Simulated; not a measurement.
## Molecular dynamics of CH₃Cl₂, charge -1

Input file:

```yaml
crystal:
  periodic: [false, false, false]
  atoms:
    - { symbol: Cl, position_ang: [0.098152, 0.776017, -2.581084] }
    - { symbol: C, position_ang: [-0.013257, -0.10302, 0.349973] }
    - { symbol: Cl, position_ang: [-0.081899, -0.664471, 2.132886] }
    - { symbol: H, position_ang: [0.91442, 0.440733, 0.20816] }
    - { symbol: H, position_ang: [-0.870746, 0.536136, 0.169514] }
    - { symbol: H, position_ang: [-0.04677, -0.985395, -0.279448] }
total_charge: -1
basis:
  gaussian: { orbitals: "6-31G*" }
hamiltonian:
  xc: b3lyp
  dispersion: d4
md:
  timestep: 0.5
  n_steps: 500
  ensemble: nvt_langevin
  temperature: 500.0
  initial_velocities: maxwell_boltzmann
  seed: 547372
  friction: 0.005
scf:
  lower_state_search: "off"
```

Launched with:

```bash
$ dft run input.yaml --threads 1 --pin off --max-ram 2048MiB --backend cpu --events-out ev --progress --plain --runs-dir out
```

It starts from a relaxed structure.

Output, in part (step lines, the closing report, with atoms numbered from 0):

```
md step     0: t =     0.00 fs  T =   416.7 K  F+E_penalty+E_count = -26133.43416254 eV  E_kin = 0.323150 eV  (12 SCF iters)
[... lines left out ...]
Total energy: -26133.25207786 eV, -960.3793001067 hartree
Atom 0 at    -0.499003    -0.028489    -2.672876 Å, force    -0.046734     0.008296    -0.140751 eV/Å
Atom 1 at    -0.034217    -0.214731     0.369532 Å, force    -0.306532    -0.228079    -0.849861 eV/Å
Atom 2 at     0.719525     0.021341     2.009129 Å, force    -0.047534     0.488784     0.449438 eV/Å
Atom 3 at     0.708472    -0.753335    -0.184038 Å, force     0.107881    -0.848491    -0.248928 eV/Å
Atom 4 at    -0.161584     0.648704    -0.303612 Å, force    -0.223958     0.307307     0.914289 eV/Å
Atom 5 at    -0.976903    -0.775647     0.494592 Å, force     0.516877     0.272183    -0.124187 eV/Å
Dipole moment:     0.293348    -0.082253     1.556436 e Å
```

The steps, from the saved trajectory:

```json
{"time (fs)": "0.0", "T (K)": "417", "potential energy less start (eV)": "0.000"}
{"time (fs)": "8.0", "T (K)": "116", "potential energy less start (eV)": "0.250"}
{"time (fs)": "16.0", "T (K)": "425", "potential energy less start (eV)": "0.108"}
{"time (fs)": "24.0", "T (K)": "307", "potential energy less start (eV)": "0.230"}
{"time (fs)": "32.0", "T (K)": "350", "potential energy less start (eV)": "0.184"}
{"time (fs)": "40.0", "T (K)": "331", "potential energy less start (eV)": "0.142"}
{"time (fs)": "48.0", "T (K)": "172", "potential energy less start (eV)": "0.235"}
{"time (fs)": "56.0", "T (K)": "331", "potential energy less start (eV)": "0.079"}
{"time (fs)": "64.0", "T (K)": "180", "potential energy less start (eV)": "0.182"}
{"time (fs)": "72.0", "T (K)": "358", "potential energy less start (eV)": "0.096"}
{"time (fs)": "80.0", "T (K)": "219", "potential energy less start (eV)": "0.220"}
{"time (fs)": "88.0", "T (K)": "306", "potential energy less start (eV)": "0.124"}
{"time (fs)": "96.0", "T (K)": "184", "potential energy less start (eV)": "0.161"}
{"time (fs)": "104.0", "T (K)": "242", "potential energy less start (eV)": "0.141"}
{"time (fs)": "112.0", "T (K)": "234", "potential energy less start (eV)": "0.173"}
{"time (fs)": "120.0", "T (K)": "362", "potential energy less start (eV)": "0.134"}
{"time (fs)": "128.0", "T (K)": "221", "potential energy less start (eV)": "0.258"}
{"time (fs)": "136.0", "T (K)": "510", "potential energy less start (eV)": "0.111"}
{"time (fs)": "144.0", "T (K)": "348", "potential energy less start (eV)": "0.219"}
{"time (fs)": "152.0", "T (K)": "499", "potential energy less start (eV)": "0.127"}
{"time (fs)": "160.0", "T (K)": "358", "potential energy less start (eV)": "0.266"}
{"time (fs)": "168.0", "T (K)": "508", "potential energy less start (eV)": "0.232"}
{"time (fs)": "176.0", "T (K)": "558", "potential energy less start (eV)": "0.137"}
{"time (fs)": "184.0", "T (K)": "364", "potential energy less start (eV)": "0.356"}
{"time (fs)": "192.0", "T (K)": "729", "potential energy less start (eV)": "0.062"}
{"time (fs)": "200.0", "T (K)": "381", "potential energy less start (eV)": "0.281"}
{"time (fs)": "208.0", "T (K)": "471", "potential energy less start (eV)": "0.163"}
{"time (fs)": "216.0", "T (K)": "398", "potential energy less start (eV)": "0.226"}
{"time (fs)": "224.0", "T (K)": "358", "potential energy less start (eV)": "0.243"}
{"time (fs)": "232.0", "T (K)": "373", "potential energy less start (eV)": "0.242"}
{"time (fs)": "240.0", "T (K)": "425", "potential energy less start (eV)": "0.229"}
{"time (fs)": "248.0", "T (K)": "540", "potential energy less start (eV)": "0.130"}
```

The run went to its last step. The mean temperature of the second half is 13 % below the set value. A run of 0.25 ps of so small a system gives no equilibrium averages. Limits of this set-up: an anion without diffuse functions, the dipole of an ion depends on the origin.

The same pairs are bonded in the first frame and the last. Pairs count as bonded within 1.25 times the sum of covalent radii (0.12 Å more for H–H).

Last frame:

```xyz
6
Properties=species:S:1:pos:R:3
Cl -0.499 -0.029 -2.673
C -0.034 -0.215 0.369
Cl 0.720 0.021 2.009
H 0.709 -0.753 -0.184
H -0.162 0.649 -0.304
H -0.977 -0.776 0.495
```

Time of the run: 10 min on 1 thread of Arm Neoverse V1, on a shared host, peak memory 0.1 GiB.
